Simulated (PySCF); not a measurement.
Level of theory: PBE-D3(BJ)/def2-TZVP // B3LYP-D3(BJ)/def2-TZVP (PySCF). All species are isolated molecules in the gas phase. One relaxed conformer stands for a flexible species; it need not be the lowest. Excitations are Tamm–Dancoff values on a coarser integration grid. The basis has no diffuse functions, so Rydberg states are missing or too high.

Reference species (SMILES): `CC(C)=O` (neutral, multiplicity 1).

```
Item                   Value
-------------------  -------
T1 excitation (TDA)  3.70 eV
S1 excitation (TDA)  4.33 eV
HOMO–LUMO gap        4.07 eV
S1–T1 gap (TDA)      0.63 eV
```

Changed species: `C1C(O)C1` (H–O–C–C torsion 37°).

**Question.** Predict the effect on the T1 excitation (TDA), S1 excitation (TDA), HOMO–LUMO gap and S1–T1 gap (TDA).

**Answer.** the T1 excitation (TDA) rises by 2.10 eV, to 5.80 eV; the S1 excitation (TDA) goes up by 1.70 eV, to 6.03 eV; the HOMO–LUMO gap rises by 1.87 eV, to 5.94 eV; the S1–T1 gap (TDA) drops by 0.40 eV, to 0.23 eV.
